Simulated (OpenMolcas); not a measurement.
# singlet HS+: a chain of runs

Aim: a single-point energy (UHF/3-21G), then a single-point energy (CASSCF(2,2)/3-21G), then the energy (CASPT2(2,2)/3-21G), then the energy (SC-NEVPT2(2,2)/3-21G), then the energy (MRCI(2,2)/3-21G) of singlet HS+. 

The results are computed with OpenMolcas 26.06.

3 further runs of the same task are left out: 3 that didn't finish.

## Step 1: The structure to begin with

The species is HS+ (2 atoms), meant as a singlet with charge +1. As SMILES of the parent species, `[SH]`. The shape is that of a GFN2-xTB optimisation. That shape belongs to the parent species and isn't relaxed for this state.

Bond lengths: S1–H2 1.330 Å.

## Step 2: A single-point energy at UHF/3-21G (run 1)

struct.xyz

```xyz
2

S      0.568010    -0.185670     0.292090
H     -0.568010     0.185670    -0.292090
```

step1.input

```
&GATEWAY
BASLIB=$CurrDir
COORD=struct.xyz
BASIS=3-21G
GROUP=NoSym
&SEWARD
&SCF
UHF
CHARGE=1
SCRAMBLE=0.25
PRORBITALS=1 1
```

The basis set 3-21G is read from a file made from the Basis Set Exchange's data (not shown).

Command:

```console
export MOLCAS_MEM=1860
pymolcas step1.input > step1.log
```

Standard output:

```text
--- Start Module: gateway ---
[...]
--- Stop Module: gateway /rc=_RC_ALL_IS_WELL_ ---
--- Start Module: seward ---
[...]
      Basis functions           15
--- Stop Module: seward /rc=_RC_ALL_IS_WELL_ ---
--- Start Module: scf ---
[...]
       Convergence after  16 Iterations
[...]
::    Total SCF energy                               -395.7426153550
[...]
      Total spin, S                                     0.6180374897
[...]
      Total electronic charge=   16.000000
      Total            charge=    1.000000
[...]
      Dipole Moment (debye):
      Origin of the operator (angstrom)=    0.5333   -0.1743    0.2742
                   X= -1.5802E+00               Y=  5.1653E-01               Z= -8.1259E-01           Total=  1.8504E+00
      Center of Charge (angstrom)
[...]
--- Stop Module: scf /rc=_RC_ALL_IS_WELL_ ---
[...]
```

Run time: 1.8 s. Hardware: 1 thread of Arm Neoverse V1, shared host; peak memory 0.37 GiB.

## Step 3: A single-point energy at CASSCF(2,2)/3-21G (run 2)

struct.xyz is that of step 2.

step2.input

```
* HS CASSCF
&GATEWAY
BasLib=$CurrDir
Coord=struct.xyz
Basis=3-21G
Group=NoSym
&SEWARD
&RASSCF
FileOrb=$CurrDir/step1.UnaOrb
Spin=1
Nactel=2 0 0
Inactive=7
Ras2=2
OrbListing=Nothing
OrbAppear=Compact
```

The basis set 3-21G is read from a file made from the Basis Set Exchange's data (not shown).

Command:

```console
export MOLCAS_MEM=1860
pymolcas step2.input > step2.log
```

Standard output:

```text
--- Start Module: gateway ---
[...]
--- Stop Module: gateway /rc=_RC_ALL_IS_WELL_ ---
--- Start Module: seward ---
[...]
      Basis functions           15
--- Stop Module: seward /rc=_RC_ALL_IS_WELL_ ---
--- Start Module: rasscf ---
[...]
      Number of active orbitals                  2
[...]
      Spin quantum number                      0.0
[...]
      Active orbitals                            2
[...]
      Number of CSFs                             3
[...]
      Number of root(s) required                 1
[...]
      Convergence after  7 iterations
[...]
      printout of CI-coefficients larger than  0.05 for root  1
      energy=    -395.714541
      conf/sym  11     Coeff  Weight
             2  ud   1.00000 1.00000
      Natural orbitals and occupation numbers for root  1
      sym 1:   1.000000   1.000000
      ************************************************************************************************************************
      *                                                    Final results                                                     *
[...]
::    RASSCF root number  1 Total energy:   -395.71454119
[...]
      Total electronic charge=   16.000000
      Total            charge=    1.000000
[...]
      Dipole Moment (debye):
      Origin of the operator (angstrom)=    0.5333   -0.1743    0.2742
                   X= -1.5907E+00               Y=  5.1998E-01               Z= -8.1801E-01           Total=  1.8628E+00
      Center of Charge (angstrom)
[...]
--- Stop Module: rasscf /rc=_RC_ALL_IS_WELL_ ---
[...]
```

Run time: 1.6 s. Hardware: 1 thread of Arm Neoverse V1, shared host; peak memory 0.37 GiB.

## Step 4: The energy at CASPT2(2,2)/3-21G (run 3)

struct.xyz is that of step 3.

step3.input

```
&GATEWAY
BASLIB
$CurrDir
COORD
struct.xyz
BASIS
3-21G
GROUP
NoSym
&SEWARD
&RASSCF
FILEORB
$CurrDir/step2.RasOrb
SPIN
1
NACTEL
2 0 0
INACTIVE
7
RAS2
2
ORBLISTING
Nothing
ORBAPPEAR
Compact
&CASPT2
IMAGINARY
0.1
FROZEN
5
```

The basis set 3-21G is read from a file made from the Basis Set Exchange's data (not shown).

Command:

```console
export MOLCAS_MEM=1860
pymolcas step3.input > step3.log
```

Standard output:

```text
--- Start Module: gateway ---
[...]
--- Stop Module: gateway /rc=_RC_ALL_IS_WELL_ ---
[...]
      Basis functions           15
[...]
--- Start Module: rasscf ---
[...]
      Number of active orbitals                  2
[...]
      Spin quantum number                      0.0
[...]
      Active orbitals                            2
[...]
      Number of CSFs                             3
[...]
      Number of root(s) required                 1
[...]
      Convergence after  4 iterations
[...]
      printout of CI-coefficients larger than  0.05 for root  1
      energy=    -395.714541
      conf/sym  11     Coeff  Weight
             2  ud   1.00000 1.00000
      Natural orbitals and occupation numbers for root  1
      sym 1:   1.000000   1.000000
      ************************************************************************************************************************
      *                                                    Final results                                                     *
[...]
::    RASSCF root number  1 Total energy:   -395.71454119
[...]
      Total electronic charge=   16.000000
      Total            charge=    1.000000
[...]
      Dipole Moment (debye):
      Origin of the operator (angstrom)=    0.5333   -0.1743    0.2742
                   X= -1.5907E+00               Y=  5.1998E-01               Z= -8.1801E-01           Total=  1.8628E+00
      Center of Charge (angstrom)
[...]
--- Stop Module: rasscf /rc=_RC_ALL_IS_WELL_ ---
--- Start Module: caspt2 ---
[...]
 ###    WARNING: User changed nr of frozen orbitals.                         ###
 ###############################################################################
[...]
      E2 (Variational):          -0.0313057505
      Total energy:            -395.7458469411
[...]
      Reference weight:           0.98668
[...]
::    CASPT2 Root  1     Total energy:   -395.74584694
[...]
--- Stop Module: caspt2 /rc=_RC_ALL_IS_WELL_ ---
[...]
```

It took 1.7 s on 1 thread of Arm Neoverse V1, shared host; peak memory 0.37 GiB.

## Step 5: The energy at SC-NEVPT2(2,2)/3-21G (run 4)

struct.xyz is that of step 4.

step4.input

```
* HS NEVPT2

&GATEWAY
  BasLib=$CurrDir
  Coord=struct.xyz
  Basis=3-21G
  Group=NoSym

&SEWARD

&RASSCF
  FileOrb=$CurrDir/step2.RasOrb
  Spin=1
  Nactel=2 0 0
  Inactive=7
  Ras2=2
  OrbListing=Nothing
  OrbAppear=Compact

&CASPT2
  SC-NEVPT2
  Frozen=5
```

The basis set 3-21G is read from a file made from the Basis Set Exchange's data (not shown).

Command:

```console
export MOLCAS_MEM=1860
pymolcas step4.input > step4.log
```

Standard output:

```text
--- Start Module: gateway ---
[...]
--- Stop Module: gateway /rc=_RC_ALL_IS_WELL_ ---
[...]
      Basis functions           15
[...]
--- Start Module: rasscf ---
[...]
      Number of active orbitals                  2
[...]
      Spin quantum number                      0.0
[...]
      Active orbitals                            2
[...]
      Number of CSFs                             3
[...]
      Number of root(s) required                 1
[...]
      Convergence after  4 iterations
[...]
      printout of CI-coefficients larger than  0.05 for root  1
      energy=    -395.714541
      conf/sym  11     Coeff  Weight
             2  ud   1.00000 1.00000
      Natural orbitals and occupation numbers for root  1
      sym 1:   1.000000   1.000000
      ************************************************************************************************************************
      *                                                    Final results                                                     *
[...]
::    RASSCF root number  1 Total energy:   -395.71454119
[...]
      Total electronic charge=   16.000000
      Total            charge=    1.000000
[...]
      Dipole Moment (debye):
      Origin of the operator (angstrom)=    0.5333   -0.1743    0.2742
                   X= -1.5907E+00               Y=  5.1998E-01               Z= -8.1801E-01           Total=  1.8628E+00
      Center of Charge (angstrom)
[...]
--- Stop Module: rasscf /rc=_RC_ALL_IS_WELL_ ---
--- Start Module: caspt2 ---
[...]
 ###    WARNING: User changed nr of frozen orbitals.                         ###
 ###############################################################################
[...]
      E2 (Variational):          -0.0304288711
[...]
      E2 (Variational):          -0.0304288711
      Total energy:            -395.7449700616
[...]
      Reference weight:           0.98736
[...]
::    SC-NEVPT2 Root  1     Total energy:   -395.74497006
[...]
--- Stop Module: caspt2 /rc=_RC_ALL_IS_WELL_ ---
[...]
```

Run time: 1.7 s. Hardware: 1 thread of Arm Neoverse V1, shared host; peak memory 0.37 GiB.

## Step 6: The energy at MRCI(2,2)/3-21G (run 5)

struct.xyz is that of step 5.

step5.input

```
* HS MRCI
>>> EXPORT MOLCAS_PRINT=2

&GATEWAY
 BASLIB = $CurrDir
 COORD = struct.xyz
 BASIS = 3-21G
 GROUP = NoSym

&SEWARD

&RASSCF
 FILEORB = $CurrDir/step2.RasOrb
 SPIN = 1
 NACTEL = 2 0 0
 INACTIVE = 7
 RAS2 = 2
 ORBLISTING = Nothing
 ORBAPPEAR = Compact

&MOTRA
 LUMORB
 FROZEN = 5

&GUGA
 ELECTRONS = 6
 SPIN = 1
 INACTIVE = 2
 ACTIVE = 2
 CIALL = 1

&MRCI
 SDCI
```

The basis set 3-21G is read from a file made from the Basis Set Exchange's data (not shown).

Command:

```console
export MOLCAS_MEM=1860
pymolcas step5.input > step5.log
```

Standard output:

```text
--- Start Module: gateway ---
[...]
--- Stop Module: gateway /rc=_RC_ALL_IS_WELL_ ---
[...]
      Basis functions           15
[...]
      Number of active orbitals                  2
[...]
      Spin quantum number                      0.0
[...]
      Active orbitals                            2
[...]
      Number of CSFs                             3
[...]
      Number of root(s) required                 1
[...]
      Convergence after  4 iterations
[...]
      printout of CI-coefficients larger than  0.05 for root  1
      energy=    -395.714541
      conf/sym  11     Coeff  Weight
             2  ud   1.00000 1.00000
      Natural orbitals and occupation numbers for root  1
      sym 1:   1.000000   1.000000
      ************************************************************************************************************************
      *                                                    Final results                                                     *
[...]
::    RASSCF root number  1 Total energy:   -395.71454119
[...]
      Dipole Moment (debye):
      Origin of the operator (angstrom)=    0.5333   -0.1743    0.2742
                   X= -1.5907E+00               Y=  5.1998E-01               Z= -8.1801E-01           Total=  1.8628E+00
      Center of Charge (angstrom)
[...]
      *** WARNING: Default frozen orbitals is overwritten by user input.
      *** Default values:   5
[...]
--- Start Module: guga ---
[...]
--- Stop Module: guga /rc=_RC_ALL_IS_WELL_ ---
--- Start Module: mrci ---
[...]
       (But an ACPF correction will be computed)
       USE THE DEFAULT ACPF G-VALUE GFAC=  0.33333333333333331
[...]
                      CI ENERGY:  -395.75437089
[...]
                ACPF CORRECTION:    -0.00062035
[...]
      Total electronic charge=   16.000000
      Total            charge=    1.000000
[...]
     ACPF CORRECTION:     -0.00062035
[...]
  CI State   1     Total energy:   -395.75437089     QDav:     -0.00093783     QACPF:     -0.00062035
[...]
--- Stop Module: mrci /rc=_RC_ALL_IS_WELL_ ---
[...]
```

It took 1.8 s on 1 thread of Arm Neoverse V1, shared host; peak memory 0.37 GiB.

## Step 7: Summary of results

| quantity | value |
| --- | --- |
| run 1, UHF/3-21G: total energy | -395.74262 Eh |
| run 1, UHF/3-21G: HOMO energy | -21.97 eV |
| run 1, UHF/3-21G: LUMO energy | -9.37 eV |
| run 1, UHF/3-21G: HOMO–LUMO gap | 12.60 eV |
| run 1, UHF/3-21G: ⟨S²⟩ | 1.000 |
| run 2, CASSCF(2,2)/3-21G: total energy | -395.71454 Eh |
| run 3, CASPT2(2,2)/3-21G: total energy | -395.74585 Eh |
| run 4, SC-NEVPT2(2,2)/3-21G: total energy | -395.74497 Eh |
| run 5, MRCI(2,2)/3-21G: total energy | -395.75437 Eh |

In words: ⟨S²⟩ (run 1, UHF/3-21G) is 1.00 where a pure singlet has 0.00: the reference is spin-contaminated.
